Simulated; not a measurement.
Stretching the C1–O2 bond in CH4O (SMILES CO) (multiplicity 1 held, fragments rigid). Energies count from the point at 1.421 Å.
Geometry at that point (charge 0, multiplicity 1):
```xyz
6

C     -0.6298     0.1547     0.1504
O      0.6788    -0.2477    -0.2292
H     -0.7986     0.0500     1.2280
H     -1.3246    -0.5022    -0.3709
H     -0.8462     1.1881    -0.1429
H      1.3172     0.3169     0.2173
```

R- and RO- levels are restricted; in cc, def2 and unpolarised 6-31G sets they are followed outwards from rest. U- levels take the lowest unrestricted solution at each point, which mixes spins at long bonds. Active spaces are followed from a long bond inwards. Levels need not reach the same state.

Correlated levels freeze the cores.

Codes used: unnamed code (Gaussian basis) for Hartree–Fock, density functionals and correlated methods. Values without a source in brackets are computed.

| level | energy at R = 4.546 Å (kJ/mol) |
|---|---|
| R-HF/cc-pVTZ | 904.4 |
| U-HF/cc-pVTZ | 275.0 |
| U-PBE/cc-pVTZ | 453.4 |
| R-MP2/cc-pVTZ | 447.4 |
| U-MP2/cc-pVTZ | 460.4 |
| R-SCS-MP2/cc-pVTZ | [?] |
| FIC-NEVPT4(SD) on CASSCF(4,3)/cc-pVTZ | 426.3 |
| FIC-MRCISD on CASSCF(4,3)/cc-pVTZ | 419.3 |
| FIC-MRCISD+Q on CASSCF(4,3)/cc-pVTZ | 425.8 |

Task: Fill in the missing entries.

Result: 
- R-SCS-MP2/cc-pVTZ, energy at R = 4.546 Å (kJ/mol): 376.8

Doubts at one or more of the structures used: a restricted determinant that unrestricted orbitals would lower (R-HF/cc-pVTZ, R-MP2/cc-pVTZ, R-SCS-MP2/cc-pVTZ); a spin-contaminated determinant (U-HF/cc-pVTZ, U-PBE/cc-pVTZ, U-MP2/cc-pVTZ); active orbitals that take no part (FIC-NEVPT4(SD) on CASSCF(4,3)/cc-pVTZ, FIC-MRCISD on CASSCF(4,3)/cc-pVTZ, FIC-MRCISD+Q on CASSCF(4,3)/cc-pVTZ).

The program is a first-principles code.
